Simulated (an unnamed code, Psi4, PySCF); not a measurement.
Dimer: HCl (SMILES Cl) (first 2 atoms) with H2S (SMILES S); geometry from B3LYP-D3(BJ)/def2-TZVP.
(charge 0, multiplicity 1):
```xyz
5

Cl     0.55359     0.18616    -0.62661
H      0.47257     0.34889     0.66054
S      0.28024     0.42925     3.03908
H     -0.85093    -0.29505     3.01625
H      1.05026    -0.66217     3.18243
```

Interaction energies are E(AB) − E(A) − E(B) at the monomers' geometry in the complex; basis-set methods are counterpoise corrected.

Frozen-core correlation. CBS: X⁻³ extrapolation of the correlation energy, Hartree–Fock from the larger set.

Codes used: unnamed code; Psi4 for SAPT; PySCF for the dispersion terms. Each number belongs to the level named beside it.

| level | interaction energy (kcal/mol) |
|---|---|
| HF/aug-cc-pV(D+d)Z | -0.79 |
| HF/aug-cc-pV(Q+d)Z | -0.66 |
| BLYP/def2-TZVPPD | -2.66 |
| BLYP-D4/def2-TZVPPD | -4.20 |
| B97M-V/def2-TZVPPD | -3.83 |
| SCS-MP2/aug-cc-pV(Q+d)Z | -3.01 |
| CCSD(T)/aug-cc-pV(Q+d)Z | -3.33 |
| CCSD(T)/CBS(aug-cc-pV(T+d)Z, aug-cc-pV(Q+d)Z) | ___ |
| SAPT0/jun-cc-pV(D+d)Z | -2.62 |

Q: Some entries are withheld; supply them.

A: 
- CCSD(T)/CBS(aug-cc-pV(T+d)Z, aug-cc-pV(Q+d)Z), interaction energy (kcal/mol): -3.50
